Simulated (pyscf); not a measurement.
Optimised with ωB97X-D3(BJ)/def2-SVP in PySCF.

Problem. For H₂Se (SMILES [SeH2]) + Cl–Ge(Cl)(Cl)–Cl (SMILES [Cl][Ge]([Cl])([Cl])[Cl]) → Cl–Ge(Cl)(Cl)–SeH (SMILES [Cl][Ge]([Cl])([Cl])[SeH]) + HCl (SMILES Cl), a four-centre exchange (singlet surface; H–Se, Cl–Ge broken, Ge–Se, Cl–H formed), PBE/def2-TZVP gives ΔE‡ = 24.9 kcal/mol and ΔE = +1.2 kcal/mol (zero: the separated reactants). In which direction and how far do r²SCAN/def2-TZVP, B3LYP-D3(BJ)/def2-TZVP, ωB97M-D3(BJ)/def2-TZVP move these?

Solution. r²SCAN: ΔE‡ = 27.1 kcal/mol, ΔE = +1.8 kcal/mol; B3LYP-D3(BJ): ΔE‡ = 28.3 kcal/mol, ΔE = +1.0 kcal/mol; ωB97M-D3(BJ): ΔE‡ = 34.0 kcal/mol, ΔE = +2.2 kcal/mol. PBE's barrier lies under all of them, by 2.2 to 9.1 kcal/mol. Its reaction energy lies within 1.0 kcal/mol of all of them: B3LYP-D3(BJ) moves it slightly down, the other two up. This is the saddle that the search found; another between the same sides may lie lower. Elements up to Kr have no core potential and no relativistic terms here.
